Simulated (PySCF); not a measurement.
**C$_{3}$H$_{6}$, SMILES `[CH2]C[CH2]` (charge 0, multiplicity 3)**

Calculation: B3LYP-D3(BJ)/def2-TZVP (PySCF).

The highest occupied spin orbital is -5.69 eV, the dipole moment comes out as 0.21 D and the total energy is -3207.03 eV. The cost is about 80 core-seconds (a rough figure).

```xyz
9

C     -1.1895    -0.5053     0.0323
C     -0.1143     0.5090    -0.1222
C      1.2716    -0.0276     0.0733
H     -1.5419    -1.0753    -0.8161
H     -1.5394    -0.7914     1.0150
H     -0.2753     1.3321     0.5930
H     -0.1770     0.9802    -1.1127
H      2.1280     0.6163    -0.0806
H      1.4379    -1.0381     0.4179
```
Charge 0, spin multiplicity 3.
